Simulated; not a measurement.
in.yaml

```yaml
crystal:
  periodic: [false, false, false]
  atoms:
    - {symbol: Si, position_ang: [0.000000, 0.000000, 0.167090]}
    - {symbol: C, position_ang: [0.000000, 0.000000, -1.559180]}
    - {symbol: H, position_ang: [0.000000, 0.000000, 1.392090]}
basis:
  gaussian: {orbitals: 6-31G, point_charges: [{charge: -1.00, position_ang: [4.436, -0.675, -0.734]}]}
magnetization: {spin_polarized: false, initial_magnetization: 1}
correlation: {method: ccsd, electrons: valence}
accuracy: high
```

```sh
$ dft run in.yaml --threads 1 --pin off --events-out ev --progress --plain --max-ram 2393MiB
```

The program prints:

```
517 factors; integrals over basis functions are off by at most 3.1e-9 eV
mean field evaluation 1: about -8897.8962 eV, gradient 1.6e1 eV
mean field evaluation 2: about -8897.8997 eV, gradient 1.6e1 eV
mean field evaluation 4: about -8899.0609 eV, gradient 2.0e0 eV
mean field evaluation 8: about -8899.1303 eV, gradient 1.2e-1 eV
mean field evaluation 16: about -8899.1324 eV, gradient 1.8e-8 eV
mean field evaluation 32: about -8899.1324 eV, gradient 6.7e-4 eV
mean field evaluation 64: about -8898.9842 eV, gradient 1.1e-1 eV
mean field evaluation 96: about -8898.9837 eV, gradient 8.4e-2 eV
mean field evaluation 128: about -8892.2858 eV, gradient 1.5e0 eV
mean field evaluation 160: about -8895.7267 eV, gradient 3.8e-1 eV
...
cycle  23  -5.16466994 eV  change    1.6e-8 eV  update   5.4e-9
cycle  24  -5.16466994 eV  change    1.6e-9 eV  update   3.0e-9
cycle  25  -5.16466994 eV  change    2.9e-9 eV  update   2.0e-9
cycle  26  -5.16466994 eV  change    1.3e-9 eV  update   1.5e-9
cycle  27  -5.16466994 eV  change   4.7e-10 eV  update   1.4e-9
cycle  28  -5.16466994 eV  change   8.9e-10 eV  update   1.2e-9
cycle  29  -5.16466994 eV  change   -1.3e-9 eV  update  9.2e-10
cycle  30  -5.16466994 eV  change   -2.4e-9 eV  update  6.6e-10
cycle  31  -5.16466994 eV  change   -1.4e-9 eV  update  3.8e-10
cycle  32  -5.16466994 eV  change  -6.3e-10 eV  update  2.1e-10
WARN: the results are in doubt because among natural orbitals full CI differs from the method by -0.107 eV
Total energy: -8903.43544345 eV, -327.1952175816 hartree
In doubt: among natural orbitals full CI differs from the method by -0.107 eV
```

Ran on 1 thread of Arm Neoverse V1, shared host: 2.4 s wall, 0.18 GiB peak host memory.
